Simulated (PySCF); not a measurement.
# BCl (SMILES [B]Cl): B2PLYP/def2-TZVPPD

Aim: the vertical ionisation energy of BCl at B2PLYP/def2-TZVPPD, from 2 runs. Input form: a Python script.

Program for the calculation: PySCF 2.14.0.

2 further runs of the same task are left out: 2 set aside as unsound or not needed.

### 1 The system as given

BCl has 2 atoms, charge 0, and is taken as a singlet. As SMILES, `[B]Cl`. The shape is that of a PBE0-D4/def2-TZVP optimisation.

Bond lengths: B1–Cl2 1.718 Å.

### 2 A single-point energy at B2PLYP/def2-TZVPPD

Contents of job.py:

```python
from pyscf import gto, dft, mp

mol = gto.M(
    atom='B -0.000000 -0.000000 -0.069660; Cl 0.000000 0.000000 1.648190',
    verbose=4,
    max_memory=1860,
    basis='def2-tzvppd',
)

calc0 = dft.RKS(mol)
calc0.xc = '0.53*HF + 0.47*B88, 0.73*LYP'
calc0.conv_tol = 1e-10
calc0.grids.level = 5
calc0.kernel()
if not calc0.converged:
    calc0 = calc0.newton().run(calc0.mo_coeff, calc0.mo_occ)

pt = mp.MP2(calc0, frozen=6).run()
e_tot = calc0.e_tot + 0.27 * pt.e_corr
print('PT2 part  %.8f' % (0.27 * pt.e_corr))
print('E = %.10f Eh' % e_tot)
```

On the command line:

```
$ OMP_NUM_THREADS=1 python job.py
```

What it wrote:

```text
PySCF version 2.14.0

[INPUT] num. atoms = 2
[INPUT] num. electrons = 22
[INPUT] charge = 0
[INPUT] spin (= nelec alpha-beta = 2S) = 0
[INPUT] symmetry False subgroup None
[INPUT] Mole.unit = angstrom
[INPUT] Symbol           X                Y                Z      unit          X                Y                Z       unit  Magmom
[INPUT]  1 B      0.000000000000   0.000000000000  -0.069660000000 AA    0.000000000000   0.000000000000  -0.131638321837 Bohr   0.0
[INPUT]  2 Cl     0.000000000000   0.000000000000   1.648190000000 AA    0.000000000000   0.000000000000   3.114627701247 Bohr   0.0

nuclear repulsion = 26.183929288471
number of shells = 30
number of NR pGTOs = 124
number of NR cGTOs = 88
basis = def2-tzvppd
ecp = {}

[... 53 lines left out ...]
converged SCF energy = -484.761899861505
[... 1 line left out ...]
******** <class 'pyscf.mp.mp2.RMP2'> ********
nocc = 5, nmo = 82
frozen orbitals 6
E(RMP2) = -485.088043499483  E_corr = -0.326143637978394
E(SCS-RMP2) = -485.086331628334  E_corr = -0.324431766829011
E_corr(same-spin) = -0.0772391523981485
E_corr(oppo-spin) = -0.248904485580245
PT2 part  -0.08805878
E = -484.8499586438 Eh
```

Run time: 5.7 s. Hardware: 1 thread of Arm Neoverse V1, shared host; peak memory 0.4 GiB.

### 3 The doublet cation at the same level

Contents of run.py:

```python
from pyscf import gto, dft, mp

mol = gto.M(
    atom='''
B      0.000000     0.000000    -0.131638
Cl     0.000000     0.000000     3.114628
''',
    verbose=3,
    basis='def2-tzvppd',
    spin=1,
    unit='bohr',
    charge=1,
    max_memory=1860,
)

myscf = dft.UKS(mol)
myscf.xc = '0.53*HF + 0.47*B88, 0.73*LYP'
myscf.grids.level = 5
myscf.conv_tol = 1e-10
myscf.kernel()
if not myscf.converged:
    myscf = myscf.newton().run(myscf.mo_coeff, myscf.mo_occ)

pt = mp.MP2(myscf, frozen=6).run()
e_final = myscf.e_tot + 0.27 * pt.e_corr
print('PT2 part  %.8f' % (0.27 * pt.e_corr))
print('E = %.10f Eh' % e_final)
```

On the command line:

```
$ OMP_NUM_THREADS=1 python run.py
```

What it wrote:

```text
WARN: HOMO -0.250968249614822 >= LUMO -0.250968249614814

converged SCF energy = -484.405655602179  <S^2> = 0.75656663  2S+1 = 2.0065559
E(UMP2) = -484.696569549187  E_corr = -0.290913947008365
E(SCS-UMP2) = -484.690002476759  E_corr = -0.284346874580187
PT2 part  -0.07854677
E = -484.4842023679 Eh
```

It took 12 s on 1 thread of Arm Neoverse V1, shared host; peak memory 0.41 GiB.

### 4 Results

Level: B2PLYP/def2-TZVPPD, 6 core orbitals frozen.

```
                                                                quantity          value
                                               singlet BCl: total energy  -484.84996 Eh
                                   singlet BCl: dipole moment (SCF part)         1.52 D
                          singlet BCl: HOMO energy (SCF part's orbitals)       -8.56 eV
                          singlet BCl: LUMO energy (SCF part's orbitals)       -0.54 eV
                        singlet BCl: HOMO–LUMO gap (SCF part's orbitals)        8.02 eV
                                            doublet cation: total energy  -484.48420 Eh
doublet cation: HOMO energy (SCF part's orbitals) (highest over α and β)      -19.21 eV
 doublet cation: LUMO energy (SCF part's orbitals) (lowest over α and β)      -10.77 eV
                                                    doublet cation: ⟨S²⟩          0.757
                      vertical ionisation energy (to the doublet cation)       9.953 eV
```

In words: Removing an electron at fixed nuclei costs 9.95 eV (960 kJ/mol). The negative HOMO energy of the first species, 8.56 eV, lies 1.39 eV below that difference.
